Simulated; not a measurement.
Worked example: AlC⁺, triplet against AlC, quartet

Geometry (PBE0/def2-TZVP stationary point of a quartet), kept for both states (AlC, quartet: Σ⁻; AlC⁺, triplet: Σ⁻):

| atom | x (Å) | y (Å) | z (Å) |
| --- | --- | --- | --- |
| Al | 0.0000 | 0.0000 | 0.0000 |
| C | 0.0000 | 0.0000 | 1.9668 |

Basis cc-pVDZ. Only valence electrons are correlated (noble-gas cores frozen). Prefix R: restricted or restricted open-shell reference; prefix U: unrestricted.

Full CI is exact within this basis and frozen core; it isn't the basis-set limit. The frozen core follows each run's orbitals, which can shift R against U totals by a few meV.

Unrestricted rows (U, and Kohn–Sham where it breaks symmetry) aren't spin-pure: their determinants' ⟨S²⟩ exceeds S(S+1) by up to 0.79, so they mix in states of higher spin.

```
   level  E(AlC, quartet) (hartree)  E(AlC⁺, triplet) (hartree)
     UHF                -279.650386                 -279.364397
    UMP2                -279.754634                 -279.442681
UCCSD(T)                -279.791570                 -279.478827
     PBE                -280.144432                 -279.828875
  r2SCAN                -280.282850                 -279.967795
 full CI                -279.793342                 -279.483317
```

**Question.** Give the vertical gap, AlC⁺ triplet less AlC quartet, at each level in eV (1 hartree = 27.2114 eV), and each error against full CI.

**Answer.** full CI: (-279.483317 − (-279.793342)) × 27.2114 = 8.436 eV (the reference)
r2SCAN: (-279.967795 − (-280.282850)) × 27.2114 = 8.573 eV, error 0.137 eV
PBE: (-279.828875 − (-280.144432)) × 27.2114 = 8.587 eV, error 0.151 eV
UCCSD(T): (-279.478827 − (-279.791570)) × 27.2114 = 8.510 eV, error 0.074 eV
UMP2: (-279.442681 − (-279.754634)) × 27.2114 = 8.489 eV, error 0.053 eV
UHF: (-279.364397 − (-279.650386)) × 27.2114 = 7.782 eV, error -0.654 eV

Total energies of functionals can't be set beside those of wave-function methods, since they hold the core's correlation and their own absolute errors; only the differences compare.

In so small a basis the reference is far from its limit while semilocal and hybrid functionals are nearer theirs, so the functionals' errors here hold much of the reference's basis and frozen-core error, which can add to them or hide them.

Each level lands on the state that its own search finds. T1 diagnostics of restricted CCSD: 0.048 and 0.090.

Run times: 100 timed runs behind this (inputs of 2 atoms) needed 0.15 s to 8.4 min of wall time each (median 1.6 s), on one thread of Arm Neoverse V2. Of these: PBE/cc-pVDZ (5 runs), 0.54 to 4.4 s each; PBE0/cc-pVDZ (5 runs), 0.78 to 4.4 s each; CCSD(T)/cc-pVDZ (10 runs), 0.57 to 6.5 s each; r2SCAN/cc-pVDZ (5 runs), 1.5 to 13 s each. Launch command: `dft run in.yaml --threads 1 --pin off --events-out ev --progress --plain --max-ram 2393MiB`. Each time covers all that its run computed. The hosts were shared with other jobs. The program was a development build.
